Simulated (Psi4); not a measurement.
# BH2Cl (SMILES BCl) at wB97M-V/pcseg-2 (sweep point 3)

Aim: the energy change on altering one bond length of BH2Cl at wB97M-V/pcseg-2 (sweep point 3), from 2 runs. 

The results are computed with Psi4 1.11.

### Step 1. The molecule

The species is BH2Cl (4 atoms), meant as a singlet with charge 0. As SMILES, `BCl`. The shape is that of a PBE0-D4/def2-TZVP optimisation.

Bond lengths: B1–Cl2 1.733 Å, B1–H3 1.190 Å, B1–H4 1.190 Å. Angles: Cl2–B1–H3 118.1°, Cl2–B1–H4 118.1°, H3–B1–H4 123.7°.

### Step 2. The energy at wB97M-V/pcseg-2 (sweep point 3)

Contents of bclh2.dat:

```
memory 1.6 GB

molecule system {
  B     -0.116700     0.021700    -0.075300
  Cl     1.365000    -0.395300     0.721200
  H     -1.106200    -0.559500     0.240400
  H     -0.086600     0.872800    -0.906600
  symmetry c1
}

set puream true
set scf_type pk
set dft_radial_points 99
set dft_spherical_points 590

energy("wb97m-v/pcseg-2")
```

Launch:

```bash
$ psi4 bclh2.dat bclh2.out -n 1
```

bclh2.out:

```text
[...]
  Running in c1 symmetry.
[...]
  Nuclear repulsion =   37.783015982108225
[...]
  Multiplicity = 1
[...]
  Nalpha       = 12
  Nbeta        = 12
[...]
    Number of basis functions: 92
[...]
   @RKS iter   1:  -486.22751471324733   -4.69538e-01   2.16568e-03 ADIIS/DIIS
[...]
   @RKS iter   8:  -486.24811869800402   -2.61349e-08   1.72480e-07 DIIS
[...]
    Orbital Energies [Eh]
    ---------------------
    Doubly Occupied:
       1A   -101.853361     2A     -9.650792     3A     -7.351943
       4A     -7.349470     5A     -7.346672     6A     -6.963548
       7A     -0.972078     8A     -0.632725     9A     -0.512792
      10A     -0.499132    11A     -0.459212    12A     -0.402112
[...]
  @RKS Final Energy:  -486.24811869800402
   => Energetics <=
    Nuclear Repulsion Energy =             37.7830159821082248
    One-Electron Energy =                -744.4460949054744106
    Two-Electron Energy =                 245.3627901314424378
    DFT Exchange-Correlation Energy =     -25.0477867758069124
    Empirical Dispersion Energy =           0.0000000000000000
    VV10 Nonlocal Energy =                  0.0999568697265849
    Total Energy =                       -486.2481186980039638
[...]
 Multipole Moments:
 ------------------------------------------------------------------------------------
     Multipole            Electronic (a.u.)      Nuclear  (a.u.)        Total (a.u.)
 ------------------------------------------------------------------------------------
 L = 1.  Multiply by 2.5417464519 to convert [e a0] to [Debye]
 Dipole X            :          2.0563099           -2.2620037           -0.2056938
 Dipole Y            :         -0.5785721            0.6365030            0.0579309
 Dipole Z            :          1.1052141           -1.2158337           -0.1106196
 Magnitude           :                                                    0.2406297
[...]
```

Run time: 40 s. Hardware: 1 thread of AMD EPYC 7R43 (Zen 3), shared host; peak memory 0.87 GiB.

### Step 3. The distorted shape

Contents of calc.dat:

```
memory 1600 mb

molecule geom {
  0 1
  B      0.378053     0.312302    -0.233151
  Cl     1.859753    -0.104698     0.563349
  H     -1.106200    -0.559500     0.240400
  H      0.408153     1.163402    -1.064451
  units angstrom
  symmetry c1
}

set {
  basis pcseg-2
  puream true
  scf_type pk
  dft_radial_points 99
  dft_spherical_points 590
}

e_tot, wfn = energy('wb97m-v', return_wfn=True)
```

Launch:

```bash
$ psi4 calc.dat calc.out -n 1
```

calc.out:

```text
[...]
  Running in c1 symmetry.
[...]
  Nuclear repulsion =   36.405504708380413
[...]
  Multiplicity = 1
[...]
  Nalpha       = 12
  Nbeta        = 12
[...]
    Number of basis functions: 92
[...]
   @RKS iter   1:  -486.16451419954217   -5.18726e-01   1.86823e-03 DIIS/ADIIS
[...]
   @RKS iter   7:  -486.17779872603825   -2.39038e-07   8.88523e-07 DIIS
[...]
    Orbital Energies [Eh]
    ---------------------
    Doubly Occupied:
       1A   -101.869843     2A     -9.666740     3A     -7.368047
       4A     -7.365256     5A     -7.362713     6A     -7.015918
       7A     -0.986284     8A     -0.628940     9A     -0.520087
      10A     -0.471991    11A     -0.470970    12A     -0.375699
[...]
  @RKS Final Energy:  -486.17779872603825
   => Energetics <=
    Nuclear Repulsion Energy =             36.4055047083804126
    One-Electron Energy =                -741.3893519823363931
    Two-Electron Energy =                 243.6569162687808330
    DFT Exchange-Correlation Energy =     -24.9507326798561984
    Empirical Dispersion Energy =           0.0000000000000000
    VV10 Nonlocal Energy =                  0.0998649589931331
    Total Energy =                       -486.1777987260382474
[...]
 Multipole Moments:
 ------------------------------------------------------------------------------------
     Multipole            Electronic (a.u.)      Nuclear  (a.u.)        Total (a.u.)
 ------------------------------------------------------------------------------------
 L = 1.  Multiply by 2.5417464519 to convert [e a0] to [Debye]
 Dipole X            :          2.9163882           -2.7257587            0.1906294
 Dipole Y            :         -0.1510290            0.3641082            0.2130792
 Dipole Z            :          0.9073585           -1.0678726           -0.1605141
 Magnitude           :                                                    0.3278828
[...]
```

Wall time 34 s (1 thread of AMD EPYC 7R43 (Zen 3), shared host); peak memory 0.86 GiB.

### Step 4. What came out

At wB97M-V/pcseg-2 (sweep point 3):

| quantity | value |
| --- | --- |
| first shape: total energy | -486.24812 Eh |
| first shape: dipole moment | 0.61 D |
| first shape: HOMO energy | -10.94 eV |
| first shape: LUMO energy | 0.15 eV |
| first shape: HOMO–LUMO gap | 11.09 eV |
| distorted shape: total energy | -486.17780 Eh |
| distorted shape: dipole moment | 0.83 D |
| distorted shape: HOMO energy | -10.22 eV |
| distorted shape: LUMO energy | -0.10 eV |
| distorted shape: HOMO–LUMO gap | 10.13 eV |
| energy change with the B1–H3 bond stretched from 1.190 to 1.785 Å | 1.914 eV |

In words: With the B1–H3 bond stretched from 1.190 to 1.785 Å the energy rises by 1.91 eV (44 kcal/mol). The first shape isn't relaxed at this level, so the change isn't measured from a minimum.
